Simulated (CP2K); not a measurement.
**O2F (SMILES [O]OF): GFN2-xTB**

Aim: the energy change on altering one bond length of O2F at GFN2-xTB, from 2 runs. 

The results are computed with CP2K 2026.2.

6 further runs of the same task are left out: 6 that didn't finish.

**1. Starting point**

O2F: 3 atoms, total charge 0, spin state doublet. SMILES: `[O]OF`. The shape is that of a PBE0-D4/def2-TZVP optimisation.

Bond lengths: O1–O2 1.181 Å. A long bond or contact: O2–F3 1.573 Å.

**2. A single-point energy at GFN2-xTB**

job.inp

```
&GLOBAL
 PROJECT job
 RUN_TYPE ENERGY
 PRINT_LEVEL MEDIUM
&END GLOBAL

&FORCE_EVAL
 METHOD QS
 &DFT
  CHARGE 0
  MULTIPLICITY 2
  UKS T
  &QS
   METHOD XTB
   EPS_DEFAULT 1.0E-10
   &XTB
    GFN_TYPE TBLITE
    &TBLITE
     METHOD GFN2
    &END TBLITE
    CHECK_ATOMIC_CHARGES F
   &END XTB
  &END QS
  &POISSON
   PERIODIC NONE
   POISSON_SOLVER ANALYTIC
  &END POISSON
  &SCF
   SCF_GUESS ATOMIC
   EPS_SCF 1.0E-07
   MAX_SCF 150
   ADDED_MOS 4
   &DIAGONALIZATION
    ALGORITHM STANDARD
   &END DIAGONALIZATION
   &MIXING
    METHOD DIRECT_P_MIXING
    ALPHA 0.4
   &END MIXING
   &SMEAR ON
    METHOD FERMI_DIRAC
    ELECTRONIC_TEMPERATURE [K] 300
    FIXED_MAGNETIC_MOMENT 1.0
   &END SMEAR
  &END SCF
  &PRINT
   &MOMENTS
    PERIODIC F
    REFERENCE COM
    MAX_MOMENT 1
   &END MOMENTS
   &MO ON
    ENERGIES T
    OCCUPATION_NUMBERS T
    NDIGITS 6
    &EACH
     QS_SCF 0
    &END EACH
    ADD_LAST NUMERIC
   &END MO
   &HIRSHFELD OFF
   &END HIRSHFELD
  &END PRINT
 &END DFT
 &SUBSYS
  &CELL
   ABC [angstrom] 12 10.8 11.1
   PERIODIC NONE
  &END CELL
  &COORD
   UNIT bohr
   O      1.7638704    -0.5583007     0.9113015
   O      0.2518438     0.9408379     0.2417527
   F     -2.0156764    -0.3825373    -1.1530353
  &END COORD
  &TOPOLOGY
   &CENTER_COORDINATES
   &END CENTER_COORDINATES
  &END TOPOLOGY
 &END SUBSYS
&END FORCE_EVAL
```

Started as:

```console
OMP_NUM_THREADS=1 cp2k.psmp -i job.inp > job.out 2>&1
```

Output:

```text
CP2K| version string:                                       CP2K version 2026.2
[...]
 GLOBAL| Method name                                                        CP2K
[...]
 GLOBAL| Run type                                                         ENERGY
[...]
 *** WARNING in qs_environment.F:2191 :: More ADDED_MOs requested for beta ***
 *** spin than available.                                                  ***
[...]
                             - Atoms:                                          3
[...]
                             - Spherical basis functions:                     12
[...]
 Number of electrons:                                                         10
[...]
  *** SCF run converged in    18 steps ***
[...]
  Fermi energy:                                                -0.44168245007936
[...]
 TB_DIPOLE| Moment [Debye]          0.79806929       0.63809408       0.50975568
 TB_DIPOLE| Derivative [a.u.]       0.00000000       0.00000000       0.00000000
[...]
 ENERGY| Total FORCE_EVAL ( QS ) energy [hartree]            -12.618944018788319
[...]
```

Run time: 0.22 s. Hardware: 1 thread of Arm Neoverse V2, shared host.

**3. The distorted shape at the same level**

molecule.inp

```
&FORCE_EVAL
  METHOD Quickstep
  &DFT
    MULTIPLICITY 2
    LSD T
    # Quickstep
    &QS
      METHOD XTB
      EPS_DEFAULT 1.0E-10
      &XTB
        GFN_TYPE TBLITE
        &TBLITE
          METHOD GFN2
        &END TBLITE
        CHECK_ATOMIC_CHARGES F
      &END XTB
    &END QS
    # cluster boundary conditions
    &POISSON
      PERIODIC NONE
      POISSON_SOLVER ANALYTIC
    &END POISSON
    # self-consistent field
    &SCF
      SCF_GUESS ATOMIC
      EPS_SCF 1.0E-07
      MAX_SCF 150
      ADDED_MOS 4
      &DIAGONALIZATION
        ALGORITHM STANDARD
      &END DIAGONALIZATION
      &MIXING
        METHOD DIRECT_P_MIXING
        ALPHA 0.4
      &END MIXING
      &SMEAR ON
        METHOD FERMI_DIRAC
        ELECTRONIC_TEMPERATURE [K] 300
        FIXED_MAGNETIC_MOMENT 1.0
      &END SMEAR
    &END SCF
    # extra output
    &PRINT
      &MOMENTS
        PERIODIC F
        REFERENCE COM
        MAX_MOMENT 1
      &END MOMENTS
      &MO ON
        ENERGIES T
        OCCUPATION_NUMBERS T
        NDIGITS 6
        &EACH
          QS_SCF 0
        &END EACH
        ADD_LAST NUMERIC
      &END MO
      &HIRSHFELD OFF
      &END HIRSHFELD
    &END PRINT
  &END DFT
  &SUBSYS
    # box in angstrom
    &CELL
      ABC 12.1 10.9 11.1
      PERIODIC NONE
    &END CELL
    &COORD
      UNIT bohr
      O      1.9906640    -0.7831630     1.0117291
      O      0.2518438     0.9408379     0.2417527
      F     -2.0156764    -0.3825373    -1.1530353
    &END COORD
    &TOPOLOGY
      &CENTER_COORDINATES
      &END CENTER_COORDINATES
    &END TOPOLOGY
  &END SUBSYS
&END FORCE_EVAL

&GLOBAL
  PROJECT_NAME molecule
  RUN_TYPE ENERGY
  PRINT_LEVEL MEDIUM
&END GLOBAL
```

Started as:

```console
OMP_NUM_THREADS=1 cp2k.psmp -i molecule.inp > molecule.out 2>&1
```

Output:

```text
CP2K| version string:                                       CP2K version 2026.2
[...]
 GLOBAL| Method name                                                        CP2K
[...]
 GLOBAL| Run type                                                         ENERGY
[...]
 *** WARNING in qs_environment.F:2191 :: More ADDED_MOs requested for beta ***
 *** spin than available.                                                  ***
[...]
                             - Atoms:                                          3
[...]
                             - Spherical basis functions:                     12
[...]
 Number of electrons:                                                         10
[...]
  *** SCF run converged in    15 steps ***
[...]
  Fermi energy:                                                -0.47511630789434
[...]
 TB_DIPOLE| Moment [Debye]          0.19031179       0.51302051       0.16103329
 TB_DIPOLE| Derivative [a.u.]       0.00000000       0.00000000       0.00000000
[...]
 ENERGY| Total FORCE_EVAL ( QS ) energy [hartree]            -12.594475608129194
[...]
```

Run time: 0.22 s. Hardware: 1 thread of Arm Neoverse V2, shared host.

**4. Results**

Level: GFN2-xTB.

| quantity | value |
| --- | --- |
| first shape: total energy | -12.61894 Eh |
| first shape: dipole moment (from atomic charges alone) | 1.14 D |
| first shape: HOMO energy (highest over α and β) | -12.86 eV |
| first shape: LUMO energy (lowest over α and β) | -12.13 eV |
| first shape: dispersion energy | -1.32 kJ/mol |
| distorted shape: total energy | -12.59448 Eh |
| distorted shape: dipole moment (from atomic charges alone) | 0.57 D |
| distorted shape: HOMO energy (highest over α and β) | -13.88 eV |
| distorted shape: LUMO energy (lowest over α and β) | -13.13 eV |
| distorted shape: dispersion energy | -1.31 kJ/mol |
| energy change with the O1–O2 bond stretched from 1.181 to 1.358 Å | 0.666 eV |

In words: With the O1–O2 bond stretched from 1.181 to 1.358 Å the energy rises by 0.67 eV (15.4 kcal/mol). The first shape isn't relaxed at this level, so the change isn't measured from a minimum. The dipole (first shape) comes from point charges on the atoms alone, without atomic dipoles, so it is partial. The dipole (distorted shape) comes from point charges on the atoms alone, without atomic dipoles, so it is partial.
